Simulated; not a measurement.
Rock-salt TiN was calculated with PBE (plane waves, PAW).

A relaxed, unreconstructed slab of the (110) face has 16 atoms, two equal faces of 12.754 Å² each and an energy of -23092.6786 eV. A bulk cell of 4 atoms with the same orientation and in-plane k mesh has -5774.2273 eV. Energies are extrapolated to zero smearing.

Run with plane-wave cutoff 500 eV, 10×14×1 k mesh (along the axes of the cell as run), Fermi–Dirac smearing 0.05 eV, scalar-relativistic PAW data made under PBE.

Worked out: γ = (E_slab − N E_bulk per atom)/2A = [-23092.6786 − 16 × (-5774.2273/4)]/(2 × 12.754) = 0.1659 eV/Å². With 16.022 J/m² per eV/Å² this is 2.66 J/m², or 2.12 eV per surface cell and face.
